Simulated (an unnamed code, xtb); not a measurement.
**Loss of Cl2: C2H3Cl3 → C2H3Cl + Cl2**

Species: C2H3Cl3 `ClCC(Cl)Cl`, singlet; C2H3Cl `C=CCl`, singlet; Cl2 (chlorine), singlet. 

Shapes, held fixed at every level: PBE0-D4/def2-TZVP. Flexible molecules stand in one conformer, not always the lowest. Programs: unnamed code, xtb 6.7.1. The zero-point and thermal change to 298 K, harmonic and unscaled (PBE0-D4/def2-TZVP), is -9.3 kJ/mol.

| level | kind | ΔH(298 K) (kJ/mol) | less CCSD(T)/CBS estimate | core time (sum over the molecules) |
| --- | --- | --- | --- | --- |
| GFN2-xTB | semi-empirical | +129.0 | -44.7 | – |
| HF/def2-SVP | Hartree–Fock | +167.5 | -6.2 | – |
| SPW92/def2-TZVPP | LDA | +204.8 | +31.1 | 13 s |
| BHLYP-D4/def2-TZVPP | global hybrid | +174.3 | +0.6 | 22 s |
| wB97M-V/def2-TZVPP | range-separated hybrid | +174.6 | +0.9 | 71 s |
| B2PLYP/def2-TZVPP | double hybrid | +160.6 | -13.1 | 37 s |
| CCSD(T)/def2-TZVPP | coupled cluster or CI | +174.5 | +0.8 | 8.4 min |
| CCSD(T)/CBS estimate | coupled cluster or CI | +173.7 | 0.0 | 13 min |

The highest level, CCSD(T)/CBS estimate, gives ΔH(298 K) = +173.7 kJ/mol; the levels span +129.0 to +204.8. The column of differences is taken from that level and isn't an error. No measured value is set beside it here. The CBS estimate extrapolates MP2 from def2-TZVPP and def2-QZVPP and adds CCSD(T) − MP2 in the triple-zeta set, cores frozen. Core time is wall time times threads, on shared x86 and Arm servers, and rough.

Timing: wall time on various AMD EPYC, Arm Neoverse and Intel Xeon processors. For example: PBE0-D4/def2-TZVP vibrational analysis in the unnamed code (3 runs, 2 to 8 atoms), 4.2 s to 2.1 min each on 2 to 4 threads. The hosts were shared, and the unnamed code was a development build.
